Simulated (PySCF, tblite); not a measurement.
# C3H3N3: changes of charge, part 2 of 3

tblite 0.8.0 and PySCF 2.14.0. Atoms count from 0. Earlier steps stand in the parts before.

## (12) Single point (C₃H₃N₃): wB97X-D3(BJ)/ma-def2-TZVP

Geometry: PBE0-D3(BJ)/ma-def2-SVP, that of another charge or spin state.

The job: settings as JSON, then the geometry in Å.

```
{"job": {"kind": "sp", "xc": "wB97X", "basis": "ma-def2-TZVP", "d3": "d3bj", "grid": 2}, "charge": 0, "multiplicity": 1}
C      1.199579    -0.511816     0.069918
N      0.117071    -1.255223    -0.073198
C     -1.115285    -0.783119    -0.112031
N     -1.148070     0.532118     0.007375
C     -0.080257     1.295784     0.151199
N      1.157138     0.811222     0.190250
H      2.173103    -1.023969     0.088692
H     -2.006421    -1.408480    -0.229314
H     -0.236375     2.381065     0.241783
```

Log:

```text
coarse grid: 8304 points
cycle   1  E = -280.4785279406  dE =  1.459e+00  |g| = 5.899e-01  |ddm| = 2.479e+00
cycle   2  E = -280.5092946774  dE = -3.077e-02  |g| = 5.533e-01  |ddm| = 7.804e-01
cycle   3  E = -280.5628678190  dE = -5.357e-02  |g| = 4.093e-02  |ddm| = 2.691e-01
cycle   4  E = -280.5634211063  dE = -5.533e-04  |g| = 2.271e-02  |ddm| = 7.693e-02
cycle   5  E = -280.5635600495  dE = -1.389e-04  |g| = 5.986e-03  |ddm| = 3.137e-02
cycle   6  E = -280.5635757732  dE = -1.572e-05  |g| = 3.534e-03  |ddm| = 1.052e-02
cycle   7  E = -280.5635794619  dE = -3.689e-06  |g| = 1.450e-03  |ddm| = 3.356e-03
final grid: 82720 points
cycle   8  E = -280.5435378686  dE = -4.082e-05  |g| = 2.053e-03  |ddm| = 4.543e-02
cycle   9  E = -280.5435385615  dE = -6.930e-07  |g| = 1.311e-03  |ddm| = 3.791e-03
cycle  10  E = -280.5435388650  dE = -3.035e-07  |g| = 5.436e-04  |ddm| = 1.053e-03
cycle  11  E = -280.5435389310  dE = -6.598e-08  |g| = 1.445e-04  |ddm| = 4.949e-04
cycle  12  E = -280.5435389362  dE = -5.261e-09  |g| = 3.450e-05  |ddm| = 1.259e-04
converged SCF energy = -280.5435389362
```

Run time: 6.9 s. Hardware: 1 thread of AMD EPYC 9R45, shared host; peak memory 0.7 GiB.

## (13) Single point (C₃H₃N₃+ (doublet), C1=NC=[N+]C=N1): wB97X-D3(BJ)/ma-def2-TZVP

Geometry: PBE0-D3(BJ)/ma-def2-SVP.

Settings changed since step 12:

```diff
@@ -1,2 +1,2 @@
-{"job": {"kind": "sp", "xc": "wB97X", "basis": "ma-def2-TZVP", "d3": "d3bj", "grid": 2}, "charge": 0, "multiplicity": 1}
+{"job": {"kind": "sp", "xc": "wB97X", "basis": "ma-def2-TZVP", "d3": "d3bj", "grid": 2}, "charge": 1, "multiplicity": 2}
 C      1.199579    -0.511816     0.069918
```

Log:

```text
final grid: 82720 points
cycle   1  E = -280.1505484153  dE = -1.809e-02  |g| = 3.143e-01  |ddm| = 4.256e-01
cycle   2  E = -280.1430144514  dE =  7.534e-03  |g| = 3.372e-01  |ddm| = 3.294e-01
cycle   3  E = -280.1894970193  dE = -4.648e-02  |g| = 3.330e-02  |ddm| = 1.838e-01
cycle   4  E = -280.1900487160  dE = -5.517e-04  |g| = 1.105e-02  |ddm| = 2.430e-02
cycle   5  E = -280.1901714879  dE = -1.228e-04  |g| = 4.435e-03  |ddm| = 1.457e-02
cycle   6  E = -280.1902117598  dE = -4.027e-05  |g| = 2.198e-03  |ddm| = 7.851e-03
cycle   7  E = -280.1902251612  dE = -1.340e-05  |g| = 1.660e-03  |ddm| = 4.652e-03
cycle   8  E = -280.1902297142  dE = -4.553e-06  |g| = 1.052e-03  |ddm| = 2.184e-03
cycle   9  E = -280.1902332356  dE = -3.521e-06  |g| = 5.153e-04  |ddm| = 2.325e-03
cycle  10  E = -280.1902346947  dE = -1.459e-06  |g| = 2.701e-04  |ddm| = 1.798e-03
cycle  11  E = -280.1902350007  dE = -3.060e-07  |g| = 1.430e-04  |ddm| = 8.940e-04
cycle  12  E = -280.1902350440  dE = -4.336e-08  |g| = 5.259e-05  |ddm| = 3.536e-04
cycle  13  E = -280.1902350473  dE = -3.270e-09  |g| = 4.317e-05  |ddm| = 8.925e-05
converged SCF energy = -280.1902350473
```

Run time: 16 s. Hardware: 1 thread of AMD EPYC 9R45, shared host; peak memory 0.8 GiB.

## (14) Single point (C3H3N3): wB97X-D3(BJ)/ma-def2-TZVP in acetonitrile

Geometry: PBE0-D3(BJ)/ma-def2-SVP.

The job: settings as JSON, then the geometry in Å.

```
{"job": {"kind": "sp", "xc": "wB97X", "basis": "ma-def2-TZVP", "d3": "d3bj", "grid": 2, "solvent": "acetonitrile"}, "charge": 0, "multiplicity": 1}
C      1.175624    -0.541279     0.071584
N      0.130904    -1.353291    -0.060304
C     -1.048434    -0.739436    -0.085122
N     -1.234757     0.573778     0.009454
C     -0.118073     1.283966     0.138867
N      1.113029     0.782898     0.175947
H      2.170389    -1.001555     0.096377
H     -1.940559    -1.367724    -0.192204
H     -0.220933     2.372379     0.221744
```

Log:

```text
final grid: 82720 points
cycle   1  E = -280.5737835221  dE = -7.581e-04  |g| = 1.663e-02  |ddm| = 2.007e-01
cycle   2  E = -280.5738773642  dE = -9.384e-05  |g| = 1.193e-02  |ddm| = 5.875e-02
cycle   3  E = -280.5739121774  dE = -3.481e-05  |g| = 3.736e-03  |ddm| = 1.404e-02
cycle   4  E = -280.5739219810  dE = -9.804e-06  |g| = 7.958e-04  |ddm| = 1.662e-02
cycle   5  E = -280.5739225383  dE = -5.573e-07  |g| = 3.497e-04  |ddm| = 1.973e-03
cycle   6  E = -280.5739226124  dE = -7.401e-08  |g| = 1.000e-04  |ddm| = 9.087e-04
cycle   7  E = -280.5739226175  dE = -5.100e-09  |g| = 1.932e-05  |ddm| = 2.797e-04
converged SCF energy = -280.5739226175
```

Run time: 6.4 s. Hardware: 1 thread of AMD EPYC 9R45, shared host; peak memory 0.81 GiB.

## (15) Single point (C3H3N3+ (doublet), C1=NC=[N+]C=N1): wB97X-D3(BJ)/ma-def2-TZVP in acetonitrile

Geometry: PBE0-D3(BJ)/ma-def2-SVP.

The job: settings as JSON, then the geometry in Å.

```
{"job": {"kind": "sp", "xc": "wB97X", "basis": "ma-def2-TZVP", "d3": "d3bj", "grid": 2, "solvent": "acetonitrile"}, "charge": 1, "multiplicity": 2}
C      1.199579    -0.511816     0.069918
N      0.117071    -1.255223    -0.073198
C     -1.115285    -0.783119    -0.112031
N     -1.148070     0.532118     0.007375
C     -0.080257     1.295784     0.151199
N      1.157138     0.811222     0.190250
H      2.173103    -1.023969     0.088692
H     -2.006421    -1.408480    -0.229314
H     -0.236375     2.381065     0.241783
```

Log:

```text
final grid: 82720 points
cycle   1  E = -280.2873597233  dE = -7.105e-04  |g| = 1.627e-02  |ddm| = 1.191e-01
cycle   2  E = -280.2874179237  dE = -5.820e-05  |g| = 1.543e-02  |ddm| = 3.576e-02
cycle   3  E = -280.2875191049  dE = -1.012e-04  |g| = 2.354e-03  |ddm| = 1.097e-02
cycle   4  E = -280.2875254299  dE = -6.325e-06  |g| = 1.028e-03  |ddm| = 8.011e-03
cycle   5  E = -280.2875263887  dE = -9.588e-07  |g| = 2.679e-04  |ddm| = 2.693e-03
cycle   6  E = -280.2875264663  dE = -7.753e-08  |g| = 1.541e-04  |ddm| = 3.885e-04
cycle   7  E = -280.2875264905  dE = -2.427e-08  |g| = 8.423e-05  |ddm| = 2.847e-04
cycle   8  E = -280.2875264975  dE = -7.009e-09  |g| = 3.776e-05  |ddm| = 9.416e-05
converged SCF energy = -280.2875264975
```

Wall time 11 s (1 thread of AMD EPYC 9R45, shared host); peak memory 0.79 GiB.

## (16) Single point (C₃H₃N₃− (doublet)): wB97X-D3(BJ)/ma-def2-TZVP

Geometry: PBE0-D3(BJ)/ma-def2-SVP, that of another charge or spin state.

The job: settings as JSON, then the geometry in Å.

```
{"job": {"kind": "sp", "xc": "wB97X", "basis": "ma-def2-TZVP", "d3": "d3bj", "grid": 2}, "charge": -1, "multiplicity": 2}
C      1.175624    -0.541279     0.071584
N      0.130904    -1.353291    -0.060304
C     -1.048434    -0.739436    -0.085122
N     -1.234757     0.573778     0.009454
C     -0.118073     1.283966     0.138867
N      1.113029     0.782898     0.175947
H      2.170389    -1.001555     0.096377
H     -1.940559    -1.367724    -0.192204
H     -0.220933     2.372379     0.221744
```

Log:

```text
final grid: 82720 points
cycle   1  E = -280.5355299815  dE = -1.691e-02  |g| = 1.818e-01  |ddm| = 7.087e-01
cycle   2  E = -280.5409783986  dE = -5.448e-03  |g| = 1.545e-01  |ddm| = 6.201e-01
cycle   3  E = -280.5510546893  dE = -1.008e-02  |g| = 1.583e-02  |ddm| = 1.408e-01
cycle   4  E = -280.5512545160  dE = -1.998e-04  |g| = 7.404e-03  |ddm| = 5.458e-02
cycle   5  E = -280.5514000900  dE = -1.456e-04  |g| = 3.626e-03  |ddm| = 9.857e-02
cycle   6  E = -280.5514284763  dE = -2.839e-05  |g| = 1.972e-03  |ddm| = 4.024e-02
cycle   7  E = -280.5514363420  dE = -7.866e-06  |g| = 8.336e-04  |ddm| = 1.866e-02
cycle   8  E = -280.5514387696  dE = -2.428e-06  |g| = 5.247e-04  |ddm| = 7.213e-03
cycle   9  E = -280.5514395483  dE = -7.788e-07  |g| = 3.540e-04  |ddm| = 2.384e-03
cycle  10  E = -280.5514400572  dE = -5.089e-07  |g| = 2.199e-04  |ddm| = 1.940e-03
cycle  11  E = -280.5514405150  dE = -4.578e-07  |g| = 1.856e-04  |ddm| = 2.302e-03
cycle  12  E = -280.5514407215  dE = -2.065e-07  |g| = 1.783e-04  |ddm| = 1.096e-03
cycle  13  E = -280.5514409434  dE = -2.219e-07  |g| = 1.753e-04  |ddm| = 1.182e-03
cycle  14  E = -280.5514411486  dE = -2.052e-07  |g| = 1.754e-04  |ddm| = 1.090e-03
cycle  15  E = -280.5514416544  dE = -5.058e-07  |g| = 1.712e-04  |ddm| = 2.667e-03
cycle  16  E = -280.5514421542  dE = -4.998e-07  |g| = 1.760e-04  |ddm| = 2.638e-03
cycle  17  E = -280.5514472432  dE = -5.089e-06  |g| = 1.680e-04  |ddm| = 2.848e-02
cycle  18  E = -280.5514523874  dE = -5.144e-06  |g| = 2.136e-04  |ddm| = 3.282e-02
cycle  19  E = -280.5514504190  dE =  1.968e-06  |g| = 1.559e-04  |ddm| = 1.325e-02
cycle  20  E = -280.5514535503  dE = -3.131e-06  |g| = 1.693e-04  |ddm| = 2.135e-02
cycle  21  E = -280.5514553449  dE = -1.795e-06  |g| = 1.518e-04  |ddm| = 1.344e-02
cycle  22  E = -280.5514587561  dE = -3.411e-06  |g| = 1.654e-04  |ddm| = 2.958e-02
cycle  23  E = -280.5514579231  dE =  8.330e-07  |g| = 3.667e-04  |ddm| = 7.550e-03
cycle  24  E = -280.5514632877  dE = -5.365e-06  |g| = 7.865e-04  |ddm| = 7.594e-02
cycle  25  E = -280.5514629262  dE =  3.615e-07  |g| = 1.007e-04  |ddm| = 1.700e-02
cycle  26  E = -280.5514640695  dE = -1.143e-06  |g| = 3.324e-04  |ddm| = 2.832e-02
cycle  27  E = -280.5514642824  dE = -2.129e-07  |g| = 2.112e-04  |ddm| = 6.195e-03
cycle  28  E = -280.5514643225  dE = -4.013e-08  |g| = 3.692e-05  |ddm| = 9.345e-04
cycle  29  E = -280.5514645897  dE = -2.671e-07  |g| = 9.182e-05  |ddm| = 1.728e-02
cycle  30  E = -280.5514645961  dE = -6.427e-09  |g| = 2.984e-05  |ddm| = 6.225e-04
converged SCF energy = -280.5514645961
```

Run time: 34 s. Hardware: 1 thread of AMD EPYC 9R45, shared host; peak memory 0.81 GiB.

## (17) Optimising the geometry with GFN2-xTB

This step treats C3H3N3− (doublet), labelled `[CH]1N=CN=C[N-]1` (the label fixes atoms and charge, not where charge and spin sit).

The job: settings as JSON, then the geometry in Å.

```
{"job": {"kind": "relax", "xc": "GFN2-xTB", "basis": "xTB"}, "charge": -1, "multiplicity": 2}
C      1.191900    -0.547400     0.066300
N      0.120200    -1.344600    -0.083300
C     -1.031000    -0.747000    -0.081900
N     -1.237300     0.588400    -0.011100
C     -0.121300     1.280100     0.150200
N      1.102000     0.781200     0.167200
H      2.170800    -0.995700     0.085400
H     -1.929100    -1.358700    -0.187200
H     -0.211900     2.365500     0.220500
```

Log:

```text
step      E/eV     max force
  0    -458.94720    1.884
  1    -459.03274    0.651
  2    -459.05345    0.593
  3    -459.04869    1.204
  4    -459.07103    0.553
  5    -459.07925    0.293
  6    -459.08127    0.147
  7    -459.08171    0.079
  8    -459.08217    0.072
  9    -459.08250    0.054
 10    -459.08259    0.026
 11    -459.08262    0.018
 12    -459.08265    0.019
 13    -459.08268    0.018
 14    -459.08269    0.009
```

Step by step: (the energy doesn't fall at every step)

```csv
step,energy from step 0 (eV),largest force (eV/Å)
0,0.0000,1.8838
1,-0.0855,0.6506
2,-0.1062,0.5931
3,-0.1015,1.2037
4,-0.1238,0.5528
5,-0.1320,0.2928
6,-0.1341,0.1468
7,-0.1345,0.0791
8,-0.1350,0.0725
9,-0.1353,0.0536
10,-0.1354,0.0260
11,-0.1354,0.0180
12,-0.1354,0.0190
13,-0.1355,0.0178
14,-0.1355,0.0093
```

Distances of close pairs at the start and the end, largest changes first:

```csv
bond,before (Å),after (Å),change (Å)
C0–N5,1.335,1.403,+0.067
C2–N3,1.353,1.402,+0.049
C0–N1,1.344,1.318,-0.026
N1–C2,1.297,1.318,+0.021
C0–H6,1.077,1.085,+0.009
C4–H8,1.091,1.100,+0.008
N3–C4,1.323,1.316,-0.007
C2–H7,1.092,1.085,-0.007
```

The final coordinates are the input of the step that follows.

## (18) Infrared spectrum with GFN2-xTB

The job: settings as JSON, then the geometry in Å.

```
{"job": {"kind": "ir", "xc": "GFN2-xTB", "basis": "xTB"}, "charge": -1, "multiplicity": 2}
C      1.180549    -0.564655     0.060733
N      0.134072    -1.354558    -0.070240
C     -1.042732    -0.762207    -0.094218
N     -1.249229     0.621384     0.005199
C     -0.113992     1.274708     0.135386
N      1.124842     0.832071     0.178956
H      2.168769    -1.013095     0.081187
H     -1.930642    -1.378218    -0.193175
H     -0.217325     2.366295     0.222157
```

Log:

```text
mode    cm-1     km/mol
  1     226.0      0.01
  2     317.7      2.68
  3     573.4     28.10
  4     600.9      0.10
  5     611.0     12.20
  6     645.1     14.73
  7     646.1     10.61
  8     893.9      5.00
  9     909.6     13.58
 10    1007.0     23.42
 11    1032.0      0.28
 12    1049.3      5.94
 13    1164.4      1.06
 14    1250.7      0.01
 15    1326.9     28.22
 16    1331.8      2.61
 17    1448.4    176.55
 18    1478.3    269.20
 19    2829.3    343.86
 20    2971.0    300.68
 21    2984.7     99.87
ZPE 151.312  H(298)-E 166.353  G(298)-E 78.402 kJ/mol  S 294.99 J/(mol K)
```

Which atoms move in the most intense modes:

```csv
cm⁻¹,km/mol,atoms
573,28.1,"N3 27 %, N5 27 %, C2 19 %, C0 19 %"
1007,23.4,"C4 22 %, C0 21 %, C2 20 %"
1327,28.2,"N5 32 %, N3 31 %, C4 17 %"
1448,176.6,"C4 39 %, H8 20 %, N1 16 %"
1478,269.2,"C2 30 %, C0 30 %, N1 14 %"
2829,343.9,H8 93 %
2971,300.7,"H6 54 %, H7 40 %"
2985,99.9,"H7 53 %, H6 40 %"
```

## (19) Relaxing the molecule at PBE0-D3(BJ)/ma-def2-SVP

This step treats C₃H₃N₃− (doublet), labelled `[CH]1N=CN=C[N-]1` (the label fixes atoms and charge, not where charge and spin sit).

Settings changed since step 18:

```diff
@@ -1,2 +1,2 @@
-{"job": {"kind": "ir", "xc": "GFN2-xTB", "basis": "xTB"}, "charge": -1, "multiplicity": 2}
+{"job": {"xc": "PBE0", "basis": "ma-def2-SVP", "d3": "d3bj", "grid": 1, "kind": "geom"}, "charge": -1, "multiplicity": 2}
 C      1.180549    -0.564655     0.060733
```

Log:

```text
step   0  E = -279.85396665  max force = 0.016024
step   1  E = -279.85498264  max force = 0.004469
step   2  E = -279.85500003  max force = 0.000639
step   3  E = -279.85500014  max force = 0.000043
optimisation converged
```

Wall time 16 s (1 thread of AMD EPYC 9R45, shared host); peak memory 0.5 GiB.

Step by step:

```csv
step,energy from step 0 (eV),largest force component (eV/Å)
0,0.0000,0.8240
1,-0.0276,0.2298
2,-0.0281,0.0329
3,-0.0281,0.0022
```

Distances of close pairs at the start and the end, largest changes first:

```csv
bond,before (Å),after (Å),change (Å)
C2–H7,1.085,1.096,+0.011
C0–N1,1.318,1.328,+0.010
C0–H6,1.085,1.096,+0.010
N1–C2,1.318,1.328,+0.010
N3–C4,1.316,1.327,+0.010
C4–N5,1.316,1.326,+0.010
C0–N5,1.403,1.397,-0.006
C2–N3,1.402,1.397,-0.006
```

The final coordinates are the input of the step that follows.

```csv
at the end point,value
point group (found at 0.08 Å tolerance),C2v
"rotational constants (GHz, main isotopes)","6.344, 6.278, 3.155"
⟨S²⟩,0.766
```

## (20) Harmonic vibrations (C3H3N3− (doublet), [CH]1N=CN=C[N-]1): PBE0-D3(BJ)/ma-def2-SVP

The job: settings as JSON, then the geometry in Å.

```
{"job": {"xc": "PBE0", "basis": "ma-def2-SVP", "d3": "d3bj", "grid": 2, "kind": "hessian"}, "charge": -1, "multiplicity": 2}
C      1.194101    -0.562020     0.063839
N      0.135509    -1.352413    -0.071914
C     -1.055057    -0.764697    -0.098381
N     -1.252858     0.614077     0.005720
C     -0.117397     1.287002     0.138061
N      1.126465     0.828340     0.179643
H      2.189021    -1.020577     0.088713
H     -1.946026    -1.393125    -0.208427
H     -0.222624     2.384039     0.225680
```

Log:

```text
coarse grid: 8304 points
cycle   1  E = -279.7605917855  dE =  9.561e-01  |g| = 3.319e-01  |ddm| = 2.752e+00
cycle   2  E = -279.7222691542  dE =  3.832e-02  |g| = 4.714e-01  |ddm| = 1.477e+00
cycle   3  E = -279.8242473036  dE = -1.020e-01  |g| = 3.407e-02  |ddm| = 8.553e-01
cycle   4  E = -279.8247501694  dE = -5.029e-04  |g| = 2.073e-02  |ddm| = 8.114e-02
cycle   5  E = -279.8249645828  dE = -2.144e-04  |g| = 1.013e-02  |ddm| = 3.821e-02
cycle   6  E = -279.8250295524  dE = -6.497e-05  |g| = 3.988e-03  |ddm| = 1.841e-02
cycle   7  E = -279.8250428877  dE = -1.334e-05  |g| = 1.937e-03  |ddm| = 9.968e-03
cycle   8  E = -279.8250466365  dE = -3.749e-06  |g| = 7.564e-04  |ddm| = 5.811e-03
final grid: 82720 points
cycle   9  E = -279.8550441615  dE = -1.891e-05  |g| = 4.150e-03  |ddm| = 2.851e-02
cycle  10  E = -279.8550383777  dE =  5.784e-06  |g| = 5.523e-03  |ddm| = 1.739e-02
cycle  11  E = -279.8550531433  dE = -1.477e-05  |g| = 1.027e-03  |ddm| = 9.008e-03
cycle  12  E = -279.8550536519  dE = -5.086e-07  |g| = 2.650e-04  |ddm| = 1.774e-03
cycle  13  E = -279.8550536884  dE = -3.648e-08  |g| = 1.390e-04  |ddm| = 8.752e-04
cycle  14  E = -279.8550537014  dE = -1.297e-08  |g| = 3.844e-05  |ddm| = 6.444e-04
cycle  15  E = -279.8550537045  dE = -3.115e-09  |g| = 3.026e-05  |ddm| = 4.824e-04
cycle  16  E = -279.8550537058  dE = -1.274e-09  |g| = 1.489e-05  |ddm| = 2.344e-04
cycle  17  E = -279.8550537062  dE = -4.422e-10  |g| = 3.752e-06  |ddm| = 1.337e-04
cycle  18  E = -279.8550537063  dE = -6.912e-11  |g| = 3.214e-06  |ddm| = 5.252e-05
converged SCF energy = -279.8550537063

mode    cm-1
  1    -166.5
  2     184.0
  3     394.6
  4     632.5
  5     640.8
  6     653.7
  7     692.4
  8     704.0
  9     994.3
 10     997.2
 11    1053.2
 12    1126.3
 13    1200.0
 14    1338.6
 15    1379.6
 16    1411.2
 17    1474.7
 18    1529.8
 19    3057.2
 20    3155.1
 21    3170.4
ZPE 155.251  H(298)-E 171.300  G(298)-E 80.971 kJ/mol  S 302.96 J/(mol K)
```

Run time: 2.9 min. Hardware: 1 thread of AMD EPYC 9R45, shared host; peak memory 2 GiB.

Zero-point energy 155.25 kJ/mol (xTB gave 151.31). The log holds an imaginary mode, so this geometry is no minimum and the value is not that of one.

## (21) Relaxing the molecule at PBE0-D3(BJ)/ma-def2-SVP

This step treats C3H3N3− (doublet), labelled `[CH]1N=CN=C[N-]1` (the label fixes atoms and charge, not where charge and spin sit).

The job: settings as JSON, then the geometry in Å.

```
{"job": {"xc": "PBE0", "basis": "ma-def2-SVP", "d3": "d3bj", "grid": 1, "kind": "geom"}, "charge": -1, "multiplicity": 2}
C      1.328821    -0.570453     0.068103
N     -0.013600    -1.366114    -0.080788
C     -0.924722    -0.731821    -0.085846
N     -1.344934     0.574030    -0.006962
C     -0.008949     1.296749     0.147647
N      1.028110     0.851070     0.176399
H      2.287507    -1.029290     0.094677
H     -1.851192    -1.366973    -0.196764
H     -0.145503     2.390482     0.238460
```

Log:

```text
step   0  E = -279.69750135  max force = 0.429702
step   1  E = -279.83765507  max force = 0.078241
step   2  E = -279.84977191  max force = 0.035393
step   3  E = -279.85423137  max force = 0.015405
step   4  E = -279.85468268  max force = 0.011948
step   5  E = -279.85493183  max force = 0.006216
step   6  E = -279.85497761  max force = 0.004334
step   7  E = -279.85500794  max force = 0.002259
step   8  E = -279.85501787  max force = 0.000530
step   9  E = -279.85501803  max force = 0.000491
step  10  E = -279.85501856  max force = 0.000050
optimisation converged
```

It took 48 s on 1 thread of AMD EPYC 9R45, shared host; peak memory 0.5 GiB.

Step by step:

```csv
step,energy from step 0 (eV),largest force component (eV/Å)
0,0.0000,22.0962
1,-3.8138,4.0233
2,-4.1435,1.8200
3,-4.2648,0.7922
4,-4.2771,0.6144
5,-4.2839,0.3196
6,-4.2851,0.2229
7,-4.2860,0.1162
8,-4.2862,0.0273
9,-4.2862,0.0252
10,-4.2863,0.0026
```

Distances of close pairs at the start and the end, largest changes first:

```csv
bond,before (Å),after (Å),change (Å)
N1–C2,1.110,1.328,+0.218
C4–N5,1.129,1.330,+0.201
C0–N1,1.568,1.396,-0.171
C0–N5,1.457,1.326,-0.131
N3–C4,1.527,1.397,-0.130
C2–N3,1.374,1.325,-0.049
C0–H6,1.063,1.096,+0.033
C2–H7,1.129,1.106,-0.023
```

The next job starts from the end point, and lists it.

```csv
at the end point,value
point group (found at 0.08 Å tolerance),C2v
"rotational constants (GHz, main isotopes)","6.344, 6.278, 3.155"
⟨S²⟩,0.766
```

(Part 2 of 3 ends here.)
